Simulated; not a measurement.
Someone proposes this structure and relaxes it. C6H6 (intended: SMILES C12C3C1C4C2C34), flat start with 0.03 A of noise.

```xyz
12

C     -0.7657    -0.7672    -0.0579
C     -0.7873     0.7184    -0.0405
C     -2.0221     0.0213     0.0355
C      2.0489     0.0240     0.0004
C      0.7224    -0.7835     0.0279
C      0.8556     0.7977     0.0024
H     -1.0711    -1.8461     0.0140
H     -1.0504     1.8908    -0.0324
H     -3.1607    -0.0538     0.0193
H      3.1483    -0.0143    -0.0263
H      1.0202    -1.7703     0.0470
H      1.0619     1.7830     0.0107
```
Charge 0, spin multiplicity 1.

Problem. What does the optimisation end at, by PBE0-D3(BJ)/def2-TZVP, restricted?

Solution. After 8 energy evaluations the energy has fallen by 1671.1 kJ/mol and it rearranges, SMILES c1ccccc1. Against the intended bonding: No longer counted as bonds: C1–C2 (1.49 → 2.40 Å), C3–C4 (4.07 → 2.78 Å) (as at the start), C5–C6 (1.59 → 2.40 Å). The end point (D6h): minimum.

Final geometry:
```xyz
12

C     -0.6976    -1.1994     0.0092
C     -0.6899     1.2038    -0.0135
C     -1.3875     0.0044    -0.0043
C      1.3875    -0.0044     0.0043
C      0.6899    -1.2038     0.0134
C      0.6976     1.1994    -0.0091
H     -1.2426    -2.1365     0.0164
H     -1.2290     2.1443    -0.0241
H     -2.4716     0.0078    -0.0077
H      2.4716    -0.0078     0.0077
H      1.2290    -2.1443     0.0239
H      1.2426     2.1365    -0.0162
```

The intended structure (SMILES C12C3C1C4C2C34) lies 460.3 kJ/mol higher at this level. Bonds are judged by distance (1.2 times the sum of covalent radii, 1.32 for bridging hydrogen, 1.5 where pieces are held stiffly; atoms across a flat four-ring of two O, N, S or halogen bridges, and doubly bridged s-block atoms, are not joined).
